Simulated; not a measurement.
**Wurtzite CdSe: elastic constant C12 by level of theory**

All values are computed at the measured lattice constants; no measured C12 is given.

```csv
level (code),value (GPa)
LDA,38.9
PBE,51.2
PBEsol,43.9
r²SCAN,?
```

**Question.** Some entries are withheld; supply them.

**Answer.** 
- r²SCAN, value (GPa): 50.5

Values are at the measured cell, not at each level's own relaxed one. There LDA is stretched (about 2.1 GPa of tension), while PBE and r²SCAN are compressed (about 2.7 and 1.2 GPa). This stress shifts C12, so the order of the levels need not hold at their relaxed cells. Cutoffs differ between the levels. The program's density-functional and Hartree–Fock values are scalar-relativistic unless marked +SOC, with PAW data made under PBE.
